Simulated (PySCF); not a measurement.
**doublet [BNH4]+: levels of theory compared**

Wanted: a comparison of 5 runs (U-wB97X-V/STO-3G, UB2PLYP/STO-3G, UM06-2X/STO-3G, NEVPT2(3,3)/STO-3G, ROCCSD(T)/STO-3G) of doublet [BNH4]+. Input form: a Python script.

Program for the calculation: PySCF 2.14.0.

4 further runs of the same task are left out: 4 set aside as unsound or not needed.

### 1 The molecule

[BNH4]+: 6 atoms, total charge +1, spin state doublet. As SMILES of the parent species, `[H]B([H])N`. Geometry: relaxed at GFN2-xTB. That shape belongs to the parent species and isn't relaxed for this state.

Bond lengths: B1–N4 1.378 Å, B1–H2 1.171 Å, B1–H3 1.171 Å, N4–H5 1.007 Å, N4–H6 1.007 Å. Angles: B1–N4–H5 123.8°, B1–N4–H6 123.7°, H2–B1–N4 118.8°, H3–B1–N4 119.0°, H5–N4–H6 112.5°, H2–B1–H3 122.1°.

### 2 A single-point energy at U-wB97X-V/STO-3G (run 1)

File start.xyz:

```xyz
6

B      0.341950     0.595150     0.003650
H      1.330110     0.674300     0.627440
H     -0.078600     1.496820    -0.614110
N     -0.345390    -0.598720    -0.003870
H     -1.199300    -0.750580    -0.515060
H     -0.048780    -1.416960     0.501960
```

File run.py:

```python
from pyscf import gto, dft

system = gto.M(
    atom='start.xyz',
    max_memory=1860,
    basis='sto-3g',
    charge=1,
    spin=1,
    verbose=3,
)

calc0 = dft.UKS(system)
calc0.xc = 'wb97x-v'
calc0.grids.level = 5
calc0.conv_tol = 1e-10
calc0.nlcgrids.level = 1
calc0.kernel()
if not calc0.converged:
    calc0 = calc0.newton().run(calc0.mo_coeff, calc0.mo_occ)

energy = calc0.e_tot
print('E = %.10f Eh' % energy)
```

Command:

```sh
$ OMP_NUM_THREADS=1 python run.py
```

The log of the run:

```text
converged SCF energy = -80.6026406387253  <S^2> = 0.75216214  2S+1 = 2.002161
E = -80.6026406387 Eh
```

It took 18 s on 1 thread of AMD EPYC 9R45 (Zen 5), shared host; peak memory 0.18 GiB.

### 3 A single-point energy at UB2PLYP/STO-3G (run 2)

File input.py:

```python
from pyscf import gto, dft, mp

mol = gto.Mole()
mol.atom = '''
B        0.341950       0.595150       0.003650
H        1.330110       0.674300       0.627440
H       -0.078600       1.496820      -0.614110
N       -0.345390      -0.598720      -0.003870
H       -1.199300      -0.750580      -0.515060
H       -0.048780      -1.416960       0.501960
'''
mol.verbose = 3
mol.charge = 1
mol.basis = 'sto-3g'
mol.spin = 1
mol.max_memory = 1860
mol.build()

ks = dft.UKS(mol, xc='0.53*HF + 0.47*B88, 0.73*LYP')
ks.conv_tol = 1e-10
ks.grids.level = 5
ks.kernel()
if not ks.converged:
    ks = ks.newton().run(ks.mo_coeff, ks.mo_occ)

pt = mp.MP2(ks, frozen=2).run()
e_tot = ks.e_tot + 0.27 * pt.e_corr
print('PT2 part  %.8f' % (0.27 * pt.e_corr))
print(f'total energy: {e_tot:.8f} hartree')
```

Command:

```sh
$ OMP_NUM_THREADS=1 python input.py
```

The log of the run:

```text
converged SCF energy = -80.4689571001859  <S^2> = 0.75385885  2S+1 = 2.0038551
E(UMP2) = -80.552316377441  E_corr = -0.0833592772551059
E(SCS-UMP2) = -80.5623570058085  E_corr = -0.0933999056225863
PT2 part  -0.02250700
total energy: -80.49146411 hartree
```

It took 2.1 s on 1 thread of AMD EPYC 9R45 (Zen 5), shared host; peak memory 0.18 GiB.

Runs 3 to 4 aren't shown in full; the table further down has their settings and results.

### 4 A single-point energy at ROCCSD(T)/STO-3G (run 5)

File mol.xyz:

```xyz
6

B      0.341950     0.595150     0.003650
H      1.330110     0.674300     0.627440
H     -0.078600     1.496820    -0.614110
N     -0.345390    -0.598720    -0.003870
H     -1.199300    -0.750580    -0.515060
H     -0.048780    -1.416960     0.501960
```

File run.py:

```python
from pyscf import gto, scf, cc

mol = gto.M(
    atom='mol.xyz',
    max_memory=1860,
    verbose=3,
    spin=1,
    basis='sto-3g',
    charge=1,
)

mf = scf.ROHF(mol)
mf.conv_tol = 1e-10
mf.kernel()
if not mf.converged:
    mf = mf.newton().run(mf.mo_coeff, mf.mo_occ)

mycc = cc.CCSD(mf, frozen=2)
mycc.kernel()
e_t = mycc.ccsd_t()
etot = mycc.e_tot + e_t
print('E(%s) = %.9f' % ('CCSD(T)', etot))
```

Command:

```sh
$ OMP_NUM_THREADS=1 python run.py
```

The log of the run:

```text
converged SCF energy = -80.1598674497562

WARN: RCCSD method does not support ROHF method. ROHF object is converted to UHF object and UCCSD method is called.

E(UCCSD) = -80.25496417230802  E_corr = -0.09509672255181827
UCCSD(T) correction = -0.000626911104100965
E(CCSD(T)) = -80.255591083
```

Wall time 0.5 s (1 thread of AMD EPYC 9R45 (Zen 5), shared host); peak memory 0.12 GiB.

### 5 All runs side by side

```csv
run,level,nlc grid,frozen core orbitals,energy (Eh),HOMO energy (eV),LUMO energy (eV),⟨S²⟩,wall time
1,U-wB97X-V/STO-3G,1,–,-80.602641,-18.56,-11.04,0.752,18 s
2,UB2PLYP/STO-3G,–,2,-80.491464,-17.44,-10.97,0.754,2.1 s
3,UM06-2X/STO-3G,–,–,-80.610856,-17.40,-11.88,0.753,3.6 s
4,"NEVPT2(3,3)/STO-3G",–,–,-80.233923,–,–,–,0.6 s
5,ROCCSD(T)/STO-3G,–,2,-80.255591,–,–,0.750,0.5 s
```

### 6 Results

| quantity | value |
| --- | --- |
| run 5: total energy | -80.25559 Eh |
| run 5: correlation energy (2 core orbitals frozen) | -95.7 mEh |
| run 5: (T) correction | -0.63 mEh |
| run 5: ⟨S²⟩ of the reference determinant | 0.750 |
| run 5: T1 diagnostic | 0.012 |

Totals of different functionals can't be ranked against each other. In runs 1, 2, 3, 4, 5 the basis is minimal, so the values are rough. All runs together took 25 s, the longest 18 s.
